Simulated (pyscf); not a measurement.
One substitution at C on the singlet surface with elements of a group swapped. ωB97M-D3(BJ)/def2-TZVPD, kcal/mol, from the separated reactants. Single points on ωB97X-D3(BJ)/def2-SVPD structures (PySCF, gas phase).

```tsv
step	barrier	reaction energy	imaginary mode (i cm⁻¹)
`[CH3][CH2][Cl]` + `[Br-]` → `[Cl-]` + `[CH3][CH2][Br]`	9.9	+8.8	417
`[CH3][CH2][Cl]` + `[I-]` -> `[Cl-]` + `[CH3][CH2][I]`	14.1	+16.0	409
`[CH3][CH2][Br]` + `[I-]` → `[Br-]` + `[CH3][CH2][I]`	8.8	+7.1	396
```

Row 1: On the reactant side the descent ends in a complex, 6.6 kcal/mol under the separated species and 17.0 kcal/mol under the saddle at ωB97X-D3(BJ)/def2-TZVPD. On the product side the descent ends in a bound adduct, 12.0 kcal/mol under the separated species and 14.3 kcal/mol under the saddle at ωB97X-D3(BJ)/def2-TZVPD. Row 2: On the reactant side the descent ends in a bound adduct, 9.0 kcal/mol under the separated species and 23.1 kcal/mol under the saddle at ωB97X-D3(BJ)/def2-TZVPD. On the product side the descent ends in a bound adduct, 12.0 kcal/mol under the separated species and 11.8 kcal/mol under the saddle at ωB97X-D3(BJ)/def2-TZVPD. Row 3: On the reactant side the descent ends in a bound adduct, 9.4 kcal/mol under the separated species and 18.5 kcal/mol under the saddle at ωB97X-D3(BJ)/def2-TZVPD. On the product side the descent ends in a bound adduct, 11.0 kcal/mol under the separated species and 13.8 kcal/mol under the saddle at ωB97X-D3(BJ)/def2-TZVPD. Each row is the saddle that its search found. A descent ends in a nearby minimum, which need not be the most strongly bound complex, so the depths of the complexes (6.6 kcal/mol for Br⁻ with chloroethane against 9.0 for I⁻) don't rank how strongly the halides bind. Elements up to Kr have no core potential and no relativistic terms here. Elements past Kr carry the def2 core potentials, without spin-orbit coupling.
